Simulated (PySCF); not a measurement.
A series of substituents X on one scaffold: CF3-X. Isolated molecules, 0 K electronic values unless said otherwise. Strings in code marks are SMILES.

Method: PySCF with ωB97X-D3(BJ)/def2-TZVP // B3LYP-D3(BJ)/def2-TZVP. Delta-SCF ions had no search for a lower state. Excitations are Tamm–Dancoff values on a coarser integration grid. The basis has no diffuse functions, so Rydberg states are missing or too high.

```tsv
species	S1 excitation (TDA) (eV)	brightest of the four lowest singlets (TDA) (eV)	vertical ionisation energy (Delta-SCF) (eV)	S1–T1 gap (TDA) (eV)	S1 oscillator strength
X = H (`FC(F)F`)	12.28	12.28	14.63	(withheld)	0.119
X = methyl	(withheld)	12.08	13.76	0.39	0.064
X = fluoro (`FC(F)(F)F`)	13.76	–	15.94	–	(withheld)
X = chloro (`FC(F)(F)Cl`)	8.08	(withheld)	13.08	1.00	0.000
X = bromo (`FC(F)(F)Br`)	6.44	9.82	(withheld)	0.83	(withheld)
X = hydroxy (`C(O)(F)(F)F`)	9.50	–	13.78	0.47	0.014
```

Q: What belongs in the gaps?

A: 
- X = H (`FC(F)F`), S1–T1 gap (TDA) (eV): 1.01
- X = methyl, S1 excitation (TDA) (eV): 11.69
- X = fluoro (`FC(F)(F)F`), S1 oscillator strength: 0.000
- X = chloro (`FC(F)(F)Cl`), brightest of the four lowest singlets (TDA) (eV): 11.09
- X = bromo (`FC(F)(F)Br`), vertical ionisation energy (Delta-SCF) (eV): 12.00
- X = bromo (`FC(F)(F)Br`), S1 oscillator strength: 0.000
